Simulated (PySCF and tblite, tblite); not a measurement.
One step of a conformer study of C₃H₄O₂, numbered as in [CH2:1]=[CH:2][O:3][CH:4]=[O:5]: GFN2-xTB geometry optimisation, gas phase (tblite 0.8.0); conformer with 0°, 0°.

Torsions listed: C1–C2–O3–C4, C2–O3–C4–O5.

Input:

```
{"job": {"xc": "GFN2-xTB", "basis": "xTB", "kind": "relax"}, "charge": 0, "multiplicity": 1}
C     -1.356700     0.368900     0.103500
C     -0.623500    -0.531700    -0.541000
O      0.780700    -0.729400    -0.480900
C      1.623500     0.041900     0.254600
O      1.374400     0.974000     1.006200
H     -2.446100     0.388300    -0.040700
H     -0.951200     1.119200     0.771200
H     -1.036000    -1.272600    -1.196200
H      2.648500    -0.352600     0.098100
```

Launched as:

```sh
OMP_NUM_THREADS=1 python ens_run.py task.json out
```

Output (atoms count from 0 there):

```
step      E/eV     max force
  0    -450.35063    2.506
  1    -450.40268    2.645
  2    -450.44554    0.414
  3    -450.45127    0.240
  4    -450.45617    0.152
  5    -450.45822    0.162
  6    -450.46051    0.118
  7    -450.46119    0.059
  8    -450.46152    0.045
  9    -450.46171    0.053
 10    -450.46194    0.041
 11    -450.46216    0.053
 12    -450.46240    0.050
 13    -450.46264    0.048
 14    -450.46281    0.043
 15    -450.46290    0.029
 16    -450.46290    0.029
 17    -450.46293    0.026
 18    -450.46299    0.024
 19    -450.46301    0.031
 20    -450.46303    0.017
 21    -450.46305    0.018
 22    -450.46307    0.017
 23    -450.46308    0.012
 24    -450.46309    0.008
 25    -450.46310    0.008
 26    -450.46310    0.006
 27    -450.46310    0.006
 28    -450.46311    0.005
 29    -450.46311    0.006
 30    -450.46311    0.006
 31    -450.46311    0.004
 32    -450.46311    0.003
```

Time and hardware: on one thread of Intel Xeon Platinum 8259CL, GFN2-xTB geometry optimisation in tblite, 0.15 s. The hosts were shared with other jobs, which can slow a run.
